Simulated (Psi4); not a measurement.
**UHF/def2-SVP (density fitting with cc-pvqz-jkfit, sweep point 5) run of C3H5 (SMILES [CH2]C=C)**

Aim: the vertical electron affinity of C3H5 at UHF/def2-SVP (density fitting with cc-pvqz-jkfit, sweep point 5), from 2 runs. 

The results are computed with Psi4 1.11.

**1. The structure to begin with**

C3H5: 8 atoms, total charge 0, spin state doublet. SMILES: `[CH2]C=C`. The coordinates come from a PBE0-D4/def2-TZVP relaxation.

Bond lengths: C1–C2 1.378 Å, C2–C3 1.378 Å, C1–H4 1.084 Å, C1–H5 1.082 Å, C2–H6 1.088 Å, C3–H7 1.084 Å, C3–H8 1.082 Å. Angles: C1–C2–C3 124.8°, C1–C2–H6 117.6°, C3–C2–H6 117.6°, C2–C1–H4 120.9°, C2–C1–H5 121.5°, C2–C3–H7 120.9°, C2–C3–H8 121.5°, H4–C1–H5 117.6°, H7–C3–H8 117.6°.

**2. The energy at UHF/def2-SVP (density fitting with cc-pvqz-jkfit, sweep point 5)**

Contents of run.py:

```python
import psi4

psi4.set_memory(1600000000)
psi4.set_num_threads(1)
psi4.set_output_file('run.log', False)

m = psi4.geometry("""
0 2
C     -0.457100     0.959200    -0.623300
C      0.342900     0.233000     0.231900
C      0.220600    -1.119900     0.463300
H     -1.255800     0.480900    -1.179400
H     -0.314100     2.022300    -0.765500
H      1.128300     0.766400     0.762900
H     -0.544000    -1.703500    -0.037600
H      0.879200    -1.638400     1.147600
symmetry c1
""")

psi4.set_options(dict(basis='def2-SVP', reference='uhf', puream=True, scf_type='df', df_basis_scf='cc-pvqz-jkfit', maxiter=150))

energy_value = psi4.energy("hf", molecule=m)
print(f'total energy {energy_value:.8f} hartree = {energy_value * 27.211386:.5f} eV')
```

Command:

```sh
python run.py
```

run.log:

```text
h
    h
    h

    -----------------------------------------------------------------------

    Memory:     1.5 GiB
    Threads:    1
                ecpint, einsums, f̶o̶r̶t̶e̶, gauxc, gcp, g̶d̶m̶a̶, geometric, g̶p̶u̶_̶d̶f̶c̶c̶,
                i̶n̶t̶e̶g̶r̶a̶t̶o̶r̶x̶x̶, i̶p̶i̶, libefp, m̶d̶i̶, m̶p̶2̶d̶, m̶r̶c̶c̶, ooo,
                o̶p̶e̶n̶f̶e̶r̶m̶i̶o̶n̶p̶s̶i̶4̶, pcmsolver, p̶s̶i̶4̶f̶o̶c̶k̶c̶i̶, p̶s̶i̶x̶a̶s̶,
                p̶y̶e̶i̶n̶s̶u̶m̶s̶, r̶e̶s̶p̶, s̶i̶m̶i̶n̶t̶, s̶n̶s̶m̶p̶2̶,
                v̶2̶r̶d̶m̶_̶c̶a̶s̶s̶c̶f̶

   => Loading Basis Set <=

    Name: DEF2-SVP
    Role: ORBITAL
    Keyword: BASIS

         ---------------------------------------------------------
                                   SCF
                              UHF Reference
                        1 Threads,   1525 MiB Core
         ---------------------------------------------------------

  ==> Geometry <==

    Molecular point group: c1
    Full point group: C1

    Geometry (in Angstrom), charge = 0, multiplicity = 2:

       Center              X                  Y                   Z               Mass
    ------------   -----------------  -----------------  -----------------  -----------------
         C           -0.485598838900     0.939834717552    -0.642555688190    12.000000000000
         C            0.314401161100     0.213634717552     0.212644311810    12.000000000000
         C            0.192101161100    -1.139265282448     0.444044311810    12.000000000000
[... 4 lines of this table left out ...]
         H            0.850701161100    -1.657765282448     1.128344311810     1.007825032230

  Running in c1 symmetry.

  Rotational constants: A =      1.83431  B =      0.34825  C =      0.29268 [cm^-1]
  Rotational constants: A =  54991.33084  B =  10440.16609  C =   8774.34654 [MHz]
  Nuclear repulsion =   65.147597173527217

[... 80 lines left out ...]
   @DF-UHF iter SAD:  -115.57798300076611   -1.15578e+02   0.00000e+00
[... 1 line left out ...]
   @DF-UHF iter   2:  -116.36654460421738   -6.78822e-02   1.81753e-03 DIIS/ADIIS
[... 1 line left out ...]
   @DF-UHF iter   4:  -116.38279536683001   -4.70493e-03   4.07890e-04 DIIS/ADIIS
[... 1 line left out ...]
   @DF-UHF iter   6:  -116.38573987055352   -9.36823e-04   4.56492e-05 DIIS
[... 1 line left out ...]
   @DF-UHF iter   8:  -116.38575777021896   -3.15732e-06   7.05689e-06 DIIS
[... 1 line left out ...]
   @DF-UHF iter  10:  -116.38575827558097   -1.85874e-08   4.58529e-07 DIIS
[... 4 lines left out ...]
   @Spin Contamination Metric:   2.038619127E-01
[... 1 line left out ...]
   @S^2 Observed:                9.538619127E-01
[... 1 line left out ...]
   @S   Observed:                5.000000000E-01
[... 11 lines left out ...]
    Alpha Virtual:

      13A      0.199324    14A      0.212132    15A      0.217197
      16A      0.233974    17A      0.282818    18A      0.285357
      19A      0.443074    20A      0.517080    21A      0.566699
[... 14 lines of this table left out ...]
      64A      3.241496    65A      3.296887    66A      3.541071
      67A      3.752974

    Beta Occupied:

       1A    -11.238234     2A    -11.217240     3A    -11.217216
       4A     -1.051330     5A     -0.866235     6A     -0.741131
       7A     -0.646051     8A     -0.594745     9A     -0.532861
      10A     -0.505153    11A     -0.405989

    Beta Virtual:

      12A      0.114090    13A      0.204372    14A      0.221775
      15A      0.243826    16A      0.245049    17A      0.284815
      18A      0.292061    19A      0.440626    20A      0.528788
[... 15 lines of this table left out ...]
      66A      3.545883    67A      3.756177

    Final Occupation by Irrep:
              A
    DOCC [    11 ]
    SOCC [     1 ]
    NA   [    12 ]
    NB   [    11 ]

  @DF-UHF Final Energy:  -116.38575827558097

   => Energetics <=

    Nuclear Repulsion Energy =             65.1475971735272168
    One-Electron Energy =                -284.4932969537161398
    Two-Electron Energy =                 102.9599415046079400
    Total Energy =                       -116.3857582755809688

  UHF NO Occupations:
  HONO-2 :   10  A 1.9977684
  HONO-1 :   11  A 1.9006087
  HONO-0 :   12  A 1.0000000
  LUNO+0 :   13  A 0.0993913
  LUNO+1 :   14  A 0.0022316
  LUNO+2 :   15  A 0.0021462
  LUNO+3 :   16  A 0.0009872

Computation Completed

Properties will be evaluated at   0.000000,   0.000000,   0.000000 [a0]

Properties computed using the SCF density matrix

 Multipole Moments:

 ------------------------------------------------------------------------------------
     Multipole            Electronic (a.u.)      Nuclear  (a.u.)        Total (a.u.)
 ------------------------------------------------------------------------------------

 L = 1.  Multiply by 2.5417464519 to convert [e a0] to [Debye]
 Dipole X            :          0.2424654           -0.2333307            0.0091347
 Dipole Y            :          0.1647656           -0.1585508            0.0062147
 Dipole Z            :          0.1639532           -0.1577559            0.0061973
 Magnitude           :                                                    0.0126677

 ------------------------------------------------------------------------------------

	total time  =          1 seconds =       0.02 minutes
```

Standard output:

```text
total energy -116.38575828 hartree = -3167.01779 eV
```

It took 1.8 s on 1 thread of AMD EPYC 9R45 (Zen 5), shared host; peak memory 0.21 GiB.

**3. The singlet anion, same level**

Contents of job.py:

```python
import psi4

psi4.set_memory('1600 MB')
psi4.set_num_threads(1)
psi4.core.set_output_file('c3h5.out', False)

geom = psi4.geometry("""
-1 1
C     -0.457100     0.959200    -0.623300
C      0.342900     0.233000     0.231900
C      0.220600    -1.119900     0.463300
H     -1.255800     0.480900    -1.179400
H     -0.314100     2.022300    -0.765500
H      1.128300     0.766400     0.762900
H     -0.544000    -1.703500    -0.037600
H      0.879200    -1.638400     1.147600
symmetry c1
""")

options = {'basis': 'def2-SVP', 'puream': True, 'scf_type': 'df', 'df_basis_scf': 'cc-pvqz-jkfit'}
psi4.set_options(options)

result = psi4.energy('hf')
print('E =', round(result, 9))
for k, v in sorted(psi4.core.scalar_variables().items()):
    print(f'{k:45s} {v:18.10f}')
```

Command:

```sh
python job.py
```

c3h5.out:

```text
=> Loading Basis Set <=

    Name: DEF2-SVP
    Role: ORBITAL
    Keyword: BASIS

         ---------------------------------------------------------
                                   SCF
                              RHF Reference
                        1 Threads,   1525 MiB Core
         ---------------------------------------------------------

  ==> Geometry <==

    Molecular point group: c1
    Full point group: C1

    Geometry (in Angstrom), charge = -1, multiplicity = 1:

       Center              X                  Y                   Z               Mass
    ------------   -----------------  -----------------  -----------------  -----------------
         C           -0.485598838900     0.939834717552    -0.642555688190    12.000000000000
         C            0.314401161100     0.213634717552     0.212644311810    12.000000000000
         C            0.192101161100    -1.139265282448     0.444044311810    12.000000000000
         H           -1.284298838900     0.461534717552    -1.198655688190     1.007825032230
         H           -0.342598838900     2.002934717552    -0.784755688190     1.007825032230
         H            1.099801161100     0.747034717552     0.743644311810     1.007825032230
         H           -0.572498838900    -1.722865282448    -0.056855688190     1.007825032230
         H            0.850701161100    -1.657765282448     1.128344311810     1.007825032230

  Running in c1 symmetry.

  Rotational constants: A =      1.83431  B =      0.34825  C =      0.29268 [cm^-1]
  Rotational constants: A =  54991.33084  B =  10440.16609  C =   8774.34654 [MHz]
  Nuclear repulsion =   65.147597173527217

  Charge       = -1
  Multiplicity = 1
  Electrons    = 24
  Nalpha       = 12
  Nbeta        = 12

  ==> Algorithm <==

  SCF Algorithm Type is DF.
  DIIS enabled.
  MOM disabled.
  Fractional occupation disabled.
  Guess Type is SAD.
  Energy threshold   = 1.00e-06
  Density threshold  = 1.00e-06
  Integral threshold = 1.00e-12

  ==> Primary Basis <==

  Basis Set: DEF2-SVP
    Blend: DEF2-SVP
    Number of shells: 33
    Number of basis functions: 67
    Number of Cartesian functions: 70
    Spherical Harmonics?: true
    Max angular momentum: 2

   => Loading Basis Set <=

    Name: CC-PVQZ-JKFIT
    Role: JKFIT
    Keyword: DF_BASIS_SCF

  ==> Integral Setup <==

  DFHelper Memory: AOs need 0.023 GiB; user supplied 1.118 GiB.
  SCF_SUBTYPE=INCORE selected. In-core MEM_DF algorithm will be used.
  Using in-core AOs.

  ==> MemDFJK: Density-Fitted J/K Matrices <==

    J tasked:                   Yes
    K tasked:                   Yes
    wK tasked:                   No
    Memory [MiB]:              1144
    Algorithm:                 Core
    Schwarz Cutoff:           1E-12
    Mask sparsity (%):       0.0446
    Fitting Condition:        1E-10

   => Auxiliary Basis Set <=

  Basis Set: CC-PVQZ-JKFIT
    Blend: CC-PVQZ-JKFIT
    Number of shells: 149
    Number of basis functions: 573
    Number of Cartesian functions: 756
    Spherical Harmonics?: true
    Max angular momentum: 5

  Minimum eigenvalue in the overlap matrix is 2.6185353978E-03.
  Reciprocal condition number of the overlap matrix is 4.8430407404E-04.
    Using symmetric orthogonalization.

  ==> Pre-Iterations <==

  SCF Guess: Superposition of Atomic Densities via on-the-fly atomic UHF (no occupation information).

   -------------------------
    Irrep   Nso     Nmo
   -------------------------
     A         67      67
   -------------------------
    Total      67      67
   -------------------------

  ==> Iterations <==

                           Total Energy        Delta E     RMS |[F,P]|

   @DF-RHF iter SAD:  -115.57798300076611   -1.15578e+02   0.00000e+00
   @DF-RHF iter   1:  -116.15030529951107   -5.72322e-01   7.68505e-03 DIIS/ADIIS
   @DF-RHF iter   2:  -116.28843452053835   -1.38129e-01   3.61859e-03 DIIS/ADIIS
   @DF-RHF iter   3:  -116.31998060115666   -3.15461e-02   4.31366e-04 DIIS/ADIIS
   @DF-RHF iter   4:  -116.32089633252369   -9.15731e-04   1.40550e-04 DIIS/ADIIS
   @DF-RHF iter   5:  -116.32095057932479   -5.42468e-05   3.05065e-05 DIIS
   @DF-RHF iter   6:  -116.32095813386502   -7.55454e-06   1.18329e-05 DIIS
   @DF-RHF iter   7:  -116.32095897618004   -8.42315e-07   2.52028e-06 DIIS
   @DF-RHF iter   8:  -116.32095902025767   -4.40776e-08   4.07318e-07 DIIS
  Energy and wave function converged.

  ==> Post-Iterations <==

    Orbital Energies [Eh]
    ---------------------

    Doubly Occupied:

       1A    -11.009905     2A    -10.941560     3A    -10.941530
       4A     -0.799158     5A     -0.639540     6A     -0.501510
       7A     -0.393579     8A     -0.338420     9A     -0.277052
      10A     -0.262650    11A     -0.184085    12A      0.006563

    Virtual:

      13A      0.393215    14A      0.417362    15A      0.432257
      16A      0.439880    17A      0.468390    18A      0.488809
      19A      0.668620    20A      0.748030    21A      0.809535
      22A      0.821023    23A      0.845744    24A      0.902803
      25A      0.945982    26A      0.999210    27A      1.021810
      28A      1.072917    29A      1.113437    30A      1.131034
      31A      1.136051    32A      1.172563    33A      1.185972
      34A      1.291946    35A      1.325065    36A      1.462037
      37A      1.625440    38A      1.685172    39A      1.709958
      40A      1.761432    41A      1.797177    42A      2.096587
      43A      2.124809    44A      2.150112    45A      2.192153
      46A      2.205620    47A      2.298076    48A      2.315808
      49A      2.343437    50A      2.375320    51A      2.463542
      52A      2.510856    53A      2.650033    54A      2.733657
      55A      2.740304    56A      2.789980    57A      2.922066
      58A      2.944593    59A      3.037390    60A      3.128951
      61A      3.278811    62A      3.291810    63A      3.373210
      64A      3.507168    65A      3.553624    66A      3.799644
      67A      4.009522

    Final Occupation by Irrep:
              A
    DOCC [    12 ]
    NA   [    12 ]
    NB   [    12 ]

  @DF-RHF Final Energy:  -116.32095902025767

   => Energetics <=

    Nuclear Repulsion Energy =             65.1475971735272168
    One-Electron Energy =                -290.3722500522280257
    Two-Electron Energy =                 108.9036938584431198
    Total Energy =                       -116.3209590202576749

Computation Completed

Properties will be evaluated at   0.000000,   0.000000,   0.000000 [a0]

Properties computed using the SCF density matrix

 Multipole Moments:

 ------------------------------------------------------------------------------------
     Multipole            Electronic (a.u.)      Nuclear  (a.u.)        Total (a.u.)
 ------------------------------------------------------------------------------------

 L = 1.  Multiply by 2.5417464519 to convert [e a0] to [Debye]
 Dipole X            :          0.5275452           -0.2333307            0.2942145
 Dipole Y            :          0.3586042           -0.1585508            0.2000533
 Dipole Z            :          0.3568023           -0.1577559            0.1990464
 Magnitude           :                                                    0.4076800

 ------------------------------------------------------------------------------------

	total time  =          1 seconds =       0.02 minutes
```

Standard output:

```text
E = -116.32095902
CURRENT ENERGY                                   -116.3209590203
CURRENT REFERENCE ENERGY                         -116.3209590203
DD SOLVATION ENERGY                                 0.0000000000
HF KINETIC ENERGY                                 115.8213516648
HF POTENTIAL ENERGY                              -232.1423106851
HF TOTAL ENERGY                                  -116.3209590203
HF VIRIAL RATIO                                     2.0043136032
NUCLEAR REPULSION ENERGY                           65.1475971735
ONE-ELECTRON ENERGY                              -290.3722500522
PCM POLARIZATION ENERGY                             0.0000000000
PE ENERGY                                           0.0000000000
SCF ITERATION ENERGY                             -116.3209590203
SCF ITERATIONS                                      8.0000000000
SCF TOTAL ENERGY                                 -116.3209590203
TWO-ELECTRON ENERGY                               108.9036938584
```

Wall time 1.8 s (1 thread of AMD EPYC 9R45 (Zen 5), shared host); peak memory 0.21 GiB.

**4. Results**

At UHF/def2-SVP (density fitting with cc-pvqz-jkfit, sweep point 5):

| quantity | value |
| --- | --- |
| doublet C3H5: total energy | -116.38576 Eh |
| doublet C3H5: dipole moment | 0.03 D |
| doublet C3H5: HOMO energy (highest over α and β) | -9.16 eV |
| doublet C3H5: LUMO energy (lowest over α and β) | 3.10 eV |
| doublet C3H5: ⟨S²⟩ | 0.954 |
| singlet anion: total energy | -116.32096 Eh |
| singlet anion: HOMO energy | 0.18 eV |
| singlet anion: LUMO energy | 10.70 eV |
| singlet anion: HOMO–LUMO gap | 10.52 eV |
| vertical electron affinity (to the singlet anion) | -1.763 eV |

**Reading.** The anion lies 1.76 eV (41 kcal/mol) above the neutral: the electron isn't bound at this level, and such a value depends on the basis. Without diffuse functions anions come out too high. Hartree–Fock misses the correlation that binds many anions. ⟨S²⟩ (doublet C3H5) is 0.95 where a pure doublet has 0.75: the reference is spin-contaminated. The HOMO of this anion lies above zero, so its frontier levels hang on the basis. The HOMO (singlet anion) lies at positive energy, 0.18 eV: the electron is unbound at this level or held by a compact basis; values depend on the basis.
